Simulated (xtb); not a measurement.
xtb input:

```bash
xtb mol.xyz --gfn 2 --ohess tight --chrg 1 --uhf 1
```
mol.xyz:
```
5

F     -1.05612194    -0.74732457    -0.03633246
C      0.00356017     0.05335628    -0.02449567
F      1.09305915    -0.68292827    -0.06563860
H     -0.02962166     0.56157145     0.98559160
H     -0.07023325     0.75409501    -0.84497688
```

Q: Predict the final energy.

A: -11.99096 Eh (GFN2-xTB).
